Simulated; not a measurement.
## Structure relaxation of KF₅

All numbers below come from an electronic-structure code, DFT PBE, scalar-relativistic, plane waves, PAW. Cutoff 420 eV, Γ-centred k mesh, Gaussian smearing, collinear spin, first started from parallel moments.

A relaxed cell is given with its space group left out.

```
CELL_PARAMETERS angstrom
5.05884 0.00000 0.00000
-2.52942 4.38108 0.00000
0.00000 0.00000 3.73366
ATOMIC_POSITIONS crystal
K 0.00000 0.00000 0.00000
F 0.33333 0.66667 0.00000
F 0.66667 0.33333 0.00000
F 0.50000 0.00000 0.50000
F 0.50000 0.50000 0.50000
F 0.00000 0.50000 0.50000
```

Energies over the elements count from the elements' standard structures at the same level (F₂ as a molecule), with no empirical corrections.

Problem. What space group does it have?

Solution. P6/mmm (No. 191). Conventional cell: a = 5.059 Å, c = 3.734 Å. Around K lie 6 F at 2.92 Å and 12 F at 3.14 Å; F on Wyckoff site c (2 atoms of the primitive cell) has 6 F at 2.37 Å, 3 K at 2.92 Å and 3 F at 2.92 Å; F on Wyckoff site g (3 atoms of the primitive cell) has 4 F at 2.37 Å and 4 F at 2.53 Å.

Problem. How far does it lie from the elements in energy?

Solution. -0.60 eV/atom.

Problem. Is it a metal?

Solution. Yes, bands cross the Fermi level on the 12×12×10 mesh.

Problem. What net moment does it keep?

Solution. 0.67 μB per atom, with site moments up to 0.81 μB.

The final run used a 12×12×10 mesh on its 6-atom cell and 0.10 eV smearing. For metals, differences of a few meV/atom aren't resolved. The cell came from a trial start, so KF₅ may not exist in this structure.

Cost: 3 runs of about 4.2 core-minutes in all, on Intel Xeon Platinum 8259CL (Skylake/Cascade Lake) (shared hosts).